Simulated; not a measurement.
The input, for the program:

```yaml
crystal:
  periodic: [false, false, false]
  atoms:
    - {symbol: Al, position_ang: [0.000000, 0.000000, 0.000000]}
    - {symbol: P, position_ang: [0.000000, 0.000000, 1.958000]}
basis:
  gaussian: {orbitals: 6-31G}
total_charge: 1
magnetization: {spin_polarized: false, initial_magnetization: 3}
correlation: {method: fic_mrcisd_q_relaxed, electrons: all, active_space: {window: {electrons: 13, orbitals: 8}}}
```

```sh
$ dft run in.yaml --threads 1 --pin off --events-out ev --progress --plain --max-ram 2393MiB
```

Log:

```
278 factors; integrals over basis functions are off by at most 1.1e-4 eV
mean field evaluation 1: about -15842.8300 eV, gradient 8.2e0 eV
mean field evaluation 2: about -15842.8372 eV, gradient 8.2e0 eV
mean field evaluation 4: about -15843.3889 eV, gradient 1.5e0 eV
mean field evaluation 8: about -15843.4375 eV, gradient 1.8e-2 eV
mean field evaluation 16: about -15843.4332 eV, gradient 4.5e-1 eV
mean field -15843.43750889 eV, -582.2355893841 hartree, gradient 1.5e-6 eV, S^2 3.750000; 2 other end points of the search recorded, 0 dependent functions left out
reference -15843.43750889 eV, -582.2355893841 hartree; 15, 12 occupied and 11, 14 virtual orbitals, 278 factors
state -15843.43952983 eV, -582.2356636522 hartree
contracted CI cycle   1: correlation 0.00000000 eV, 0.0000000000 hartree, residual 9.76e0 eV
contracted CI cycle   2: correlation -1.25432824 eV, -0.0460957127 hartree, residual 5.20e0 eV
contracted CI cycle   3: correlation -1.56251797 eV, -0.0574214763 hartree, residual 3.18e0 eV
contracted CI cycle   4: correlation -1.68067101 eV, -0.0617635205 hartree, residual 1.92e0 eV
contracted CI cycle   5: correlation -1.72039428 eV, -0.0632233235 hartree, residual 1.26e0 eV
contracted CI cycle   6: correlation -1.74480553 eV, -0.0641204205 hartree, residual 1.08e0 eV
contracted CI cycle   7: correlation -1.76103070 eV, -0.0647166844 hartree, residual 8.05e-1 eV
contracted CI cycle   8: correlation -1.77031981 eV, -0.0650580532 hartree, residual 6.61e-1 eV
contracted CI cycle   9: correlation -1.77662069 eV, -0.0652896063 hartree, residual 5.12e-1 eV
contracted CI cycle  10: correlation -1.77968765 eV, -0.0654023150 hartree, residual 3.44e-1 eV
contracted CI cycle  11: correlation -1.78091469 eV, -0.0654474078 hartree, residual 2.20e-1 eV
contracted CI cycle  12: correlation -1.78157134 eV, -0.0654715391 hartree, residual 1.59e-1 eV
contracted CI cycle  13: correlation -1.78182807 eV, -0.0654809738 hartree, residual 9.15e-2 eV
contracted CI cycle  14: correlation -1.78192297 eV, -0.0654844615 hartree, residual 6.26e-2 eV
contracted CI cycle  15: correlation -1.78196343 eV, -0.0654859482 hartree, residual 3.96e-2 eV
contracted CI cycle  16: correlation -1.78198079 eV, -0.0654865861 hartree, residual 2.40e-2 eV
contracted CI cycle  17: correlation -1.78198594 eV, -0.0654867755 hartree, residual 1.28e-2 eV
contracted CI cycle  18: correlation -1.78198754 eV, -0.0654868342 hartree, residual 8.33e-3 eV
contracted CI cycle  19: correlation -1.78198825 eV, -0.0654868604 hartree, residual 5.27e-3 eV
contracted CI cycle  20: correlation -1.78198854 eV, -0.0654868711 hartree, residual 3.43e-3 eV
contracted CI cycle  21: correlation -1.78198866 eV, -0.0654868754 hartree, residual 2.35e-3 eV
state -15843.43952983 eV, -582.2356636522 hartree; corrected -15845.36760609 eV, -582.3065191480 hartree
WARN: 5 active orbitals are nearly empty or full. The corrections depend on them more than the energy does, and are more stable in an active space without them
Total energy: -15845.36760609 eV, -582.3065191480 hartree
```

Ran on 1 thread of Arm Neoverse V2, shared host: 3.8 s wall, 0.21 GiB peak host memory.
